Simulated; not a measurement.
**What a trial cell of RbSn3 relaxes into**

The calculation used DFT PBE, scalar-relativistic, plane waves, PAW. Cutoff 420 eV, Γ-centred k mesh, Gaussian smearing, no spin polarisation in the final step.

The start puts RbSn3 on the Cu3Au (L1_2) structure type (Pm-3m, No. 221), with Rb in place of Au, Sn in place of Cu, at a guessed volume.

```yaml
crystal:
  lattice:
    - [5.25891, 0.00000, 0.00000]
    - [0.00000, 5.25891, 0.00000]
    - [0.00000, 0.00000, 5.25891]
  atoms:
    - { symbol: Rb, position: [0.00000, 0.00000, 0.00000] }
    - { symbol: Sn, position: [0.00000, 0.50000, 0.50000] }
    - { symbol: Sn, position: [0.50000, 0.00000, 0.50000] }
    - { symbol: Sn, position: [0.50000, 0.50000, 0.00000] }
```

Cell and atoms relax at zero pressure; the relaxation can't lower the symmetry of the start.

The zero of energy is the elements' standard structures at the same level; no fitted shifts are applied.

(1) Which crystal results?

(2) What are its volume, energy, density and gap?

Results:

(1) It keeps Pm-3m (No. 221). The result has the Cu3Au (L1_2) structure. Conventional cell: a = 5.007 Å. Rb is coordinated by 12 Sn at 3.54 Å; Sn is coordinated by 4 Rb at 3.54 Å and 8 Sn at 3.54 Å.

Space group Pm-3m (No. 221). a = 5.007 Å, b = 5.007 Å, c = 5.007 Å, α = 90.00°, β = 90.00°, γ = 90.00°
```tsv
atom	site	symmetry	x	y	z
Rb	1a	m-3m	0.0000	0.0000	0.0000
Sn	3c	4/mm.m	0.0000	0.5000	0.5000
```

(2) The volume per atom is 31.39 Å³, the density is 5.84 g/cm³ and the energy over the elements is 0.09 eV/atom. The gap on the 10×10×10 mesh is 0 eV (a metal).

The final run used a 10×10×10 mesh on its 4-atom cell and 0.10 eV smearing. The k mesh leaves about 4 meV/atom of noise in metals. Symmetry constrained the relaxation, so the result can be a saddle point. The steps took of the order of 2.1 core-minutes in all.